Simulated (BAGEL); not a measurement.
# NEVPT2(14,9)/6-31G(d) (density fitting with cc-pvqz-jkfit, spherical functions) run of HOF (hypofluorous acid)

What is the energy change on altering one bond length of HOF (hypofluorous acid) at NEVPT2(14,9)/6-31G* (density fitting with cc-pvqz-jkfit, spherical functions)? 

The results are computed with BAGEL 1.2.2.

7 further runs of the same task are left out: 7 set aside as unsound or not needed.

## (1) Starting point

HOF: 3 atoms, total charge 0, spin state singlet. SMILES: `OF`. Geometry: relaxed at PBE0-D4/def2-TZVP.

Bond lengths: O1–F2 1.406 Å, O1–H3 0.969 Å. Angles: F2–O1–H3 99.1°.

## (2) The energy at NEVPT2(14,9)/6-31G(d) (density fitting with cc-pvqz-jkfit, spherical functions)

The input, input.json:

```json
{ "bagel": [

{
  "title": "molecule",
  "basis": "6-31gs.json",
  "df_basis": "cc-pvqz-jkfit",
  "angstrom": "true",
  "geometry": [
    { "atom": "O", "xyz": [    0.430590,   -0.210340,    0.216330 ] },
    { "atom": "F", "xyz": [   -0.221910,    1.014620,   -0.010980 ] },
    { "atom": "H", "xyz": [   -0.208690,   -0.804280,   -0.205350 ] }
  ]
},
{ "title": "hf" },
{ "title": "casscf", "nstate": 1, "nact": 9, "nclosed": 2, "maxiter": 200, "natocc": "true" },
{ "title": "nevpt2", "nstate": 1, "nact": 9, "nclosed": 2, "maxiter": 200, "natocc": "true", "ncore": 2 },
{ "title": "print", "file": "orbitals.molden", "orbitals": "true" }

]}
```

The basis set 6-31G* is read from a file made from the Basis Set Exchange's data (not shown).

The run is started by

```
$ BAGEL_NUM_THREADS=1 BAGEL input.json > input.out
```

What it wrote:

```text
* using 1 threads per process

  ===============================================================
  ===============================================================

  *** Geometry ***

  { "atom" : "O", "xyz" : [      0.813697,     -0.397485,      0.408804 ] },
  { "atom" : "F", "xyz" : [     -0.419349,      1.917354,     -0.020749 ] },
  { "atom" : "H", "xyz" : [     -0.394367,     -1.519869,     -0.388055 ] },

  Number of auxiliary basis functions:      263

  Since a DF basis is specified, we compute 2- and 3-index integrals:
    o Being stored without compression. Storage requirement is 0.002 GB

  Number of basis functions:       30
  Number of electrons      :       18

    * METHOD: MOLECULE                             0.03

  *** RHF ***

  === Nuclear Repulsion ===
    34.0627011079

      * DIIS with orbital gradients will be used.

[... 6 lines left out ...]
    * SCF iteration converged.
[... 1 line left out ...]
    * Permanent dipole moment:
[... 22 lines left out ...]
    * Second-order optimization converged. *
[... 1 line left out ...]
     guess   0:   closed 1111111..            open .........

  === FCI iteration ===

      0  0      -174.72297939     1.12e-02      0.00
      1  0      -174.80473769     3.41e-03      0.00
      2  0      -174.81146163     8.90e-04      0.00
[... 14 lines of this table left out ...]
     17  0 *    -174.81196651     6.47e-11      0.00

     * ci vector, state   0, <S^2> = -0.0000
       2222222..     0.9728707292
       222222.2.    -0.1921094850
       22222.2.2    -0.0979976733

    * METHOD: CASSCF                               0.61

    * freezing 2 orbitals

  === DF-NEVPT2 calculation ===

    * 3-index integral transformation done
    * assembly done

      NEVPT2 correlation energy:   -0.2478948589      0.02

          (+0)      0.0000000000
          (+0)'     0.0000000000
          (+1)      0.0000000000
          (+1)'     0.0000000000
          (+2)      0.0000000000
          (-1)      0.0000000000
          (-1)'    -0.0935350333
          (-2)     -0.1543598257

      NEVPT2 total energy:       -175.0598613671

    * METHOD: NEVPT2                              14.24

    * METHOD: PRINT                                0.00

  ===============================================================
```

It took 15 s on 1 thread of Arm Neoverse V2, shared host; peak memory 1.1 GiB.

## (3) The distorted shape

The input, calc.json:

```json
{ "bagel" : [

{
  "title" : "molecule",
  "basis" : "6-31gs.json",
  "df_basis" : "cc-pvqz-jkfit",
  "angstrom" : "true",
  "geometry" : [
    { "atom" : "O", "xyz" : [    0.526465,   -0.121265,    0.279571 ] },
    { "atom" : "F", "xyz" : [   -0.126035,    1.103695,    0.052261 ] },
    { "atom" : "H", "xyz" : [   -0.208690,   -0.804280,   -0.205350 ] }
  ]
},
{
  "title" : "hf"
},
{
  "title" : "casscf",
  "nstate" : 1,
  "nact" : 9,
  "nclosed" : 2,
  "maxiter" : 200,
  "natocc" : "true"
},
{
  "title" : "nevpt2",
  "nstate" : 1,
  "nact" : 9,
  "nclosed" : 2,
  "maxiter" : 200,
  "natocc" : "true",
  "ncore" : 2
},
{
  "title" : "print",
  "file" : "orbitals.molden",
  "orbitals" : "true"
}

]}
```

The basis set 6-31G* is read from a file made from the Basis Set Exchange's data (not shown).

The run is started by

```
$ BAGEL_NUM_THREADS=1 BAGEL calc.json > calc.out
```

What it wrote:

```text
* using 1 threads per process

  ===============================================================
  ===============================================================

  *** Geometry ***

  { "atom" : "O", "xyz" : [      0.994875,     -0.229158,      0.528313 ] },
  { "atom" : "F", "xyz" : [     -0.238172,      2.085681,      0.098759 ] },
  { "atom" : "H", "xyz" : [     -0.394367,     -1.519869,     -0.388055 ] },

  Number of auxiliary basis functions:      263

  Since a DF basis is specified, we compute 2- and 3-index integrals:
    o Being stored without compression. Storage requirement is 0.002 GB

  Number of basis functions:       30
  Number of electrons      :       18

    * METHOD: MOLECULE                             0.04

  *** RHF ***

  === Nuclear Repulsion ===
    33.3609564735

      * DIIS with orbital gradients will be used.

[... 6 lines left out ...]
    * SCF iteration converged.
[... 1 line left out ...]
    * Permanent dipole moment:
[... 22 lines left out ...]
    * Second-order optimization converged. *
[... 1 line left out ...]
     guess   0:   closed 1111111..            open .........

  === FCI iteration ===

      0  0      -174.70311652     1.13e-02      0.00
      1  0      -174.79095004     3.73e-03      0.00
      2  0      -174.80005906     1.04e-03      0.00
[... 16 lines of this table left out ...]
     19  0 *    -174.80079649     8.61e-11      0.00

     * ci vector, state   0, <S^2> = 0.0000
       2222222..    -0.9684356113
       222222.2.     0.1914935178
       22222.2.2     0.1300234572

    * METHOD: CASSCF                               0.59

    * freezing 2 orbitals

  === DF-NEVPT2 calculation ===

    * 3-index integral transformation done
    * assembly done

      NEVPT2 correlation energy:   -0.2482347704      0.02

          (+0)      0.0000000000
          (+0)'     0.0000000000
          (+1)      0.0000000000
          (+1)'     0.0000000000
          (+2)      0.0000000000
          (-1)      0.0000000000
          (-1)'    -0.0946015234
          (-2)     -0.1536332470

      NEVPT2 total energy:       -175.0490312584

    * METHOD: NEVPT2                              14.25

    * METHOD: PRINT                                0.00

  ===============================================================
```

Run time: 15 s. Hardware: 1 thread of Arm Neoverse V2, shared host; peak memory 1.1 GiB.

## (4) Outcome

At NEVPT2(14,9)/6-31G* (density fitting with cc-pvqz-jkfit, spherical functions), 2 core orbitals frozen:

| quantity | value |
| --- | --- |
| first shape: total energy | -175.05986 Eh |
| distorted shape: total energy | -175.04903 Eh |
| energy change with the O1–H3 bond stretched from 0.969 to 1.115 Å | 0.295 eV |

With the O1–H3 bond stretched from 0.969 to 1.115 Å the energy rises by 0.29 eV (28.4 kJ/mol). The first shape isn't relaxed at this level, so the change isn't measured from a minimum.
